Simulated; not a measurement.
C3H4O2 can be A, `O=CC1CO1`, or B, `O=C/C=C\O`.

Computed with an electronic-structure code on PBE0-D4/def2-TZVP structures; ΔE is electronic, products minus reactants. CCSD(T)/CBS is the MP2 limit (def2-TZVPP, def2-QZVPP) plus CCSD(T) − MP2 in def2-TZVPP, frozen cores. DFT in def2-TZVPP. Each species was taken in one conformer, which may not be the lowest.

(1) Which is lower in electronic energy at CCSD(T)/CBS, and by how much? (Estimate.)

(2) Give E(B) − E(A) in kJ/mol with BLYP-D4, ωB97M-V, CCSD(T)/def2-SVP, PBE-D4, PBE0-D4, HF/def2-TZVPP, r2SCAN-D4. (An estimate is asked.)

(3) Does the order hold for the free energy at 298.15 K (harmonic terms from PBE0-D4)? (An estimate is asked.)

Largest T1 diagnostic: 0.018.

Answers

(1) The program gave: B, by 114.9 kJ/mol.

(2) Computed: BLYP-D4 -138.0, ωB97M-V -114.9, CCSD(T)/def2-SVP -114.8, PBE-D4 -127.3, PBE0-D4 -118.2, HF/def2-TZVPP -104.0, r2SCAN-D4 -127.9. None reverses the order clearly.

(3) The program gave: Yes: G(B) − G(A) = -111.7 kJ/mol, for one conformer each.

From PBE to PBE0 (25 % exact exchange), in def2-TZVPP and without D4, E(B) − E(A) moves by +8.8 kJ/mol. In def2-TZVPP, CCSD(T) changes the Hartree–Fock value by −7.8 kJ/mol (the triples alone add −6.9 kJ/mol) and MP2 changes it by −8.5 kJ/mol.

Wall-clock times of runs on species here (9 atoms): BLYP-D4/def2-TZVPP single point (2 runs), 1.3 to 1.5 s each; CCSD(T)/def2-SVP single point (2 runs), 3 to 3.1 s each; MP2/def2-QZVPP single point (2 runs), 16 to 17 s each; PBE0-D4/def2-TZVP vibrational analysis (2 runs), 80 to 84 s each. They ran on 2 to 4 threads (processor not recorded). The program was a development build.
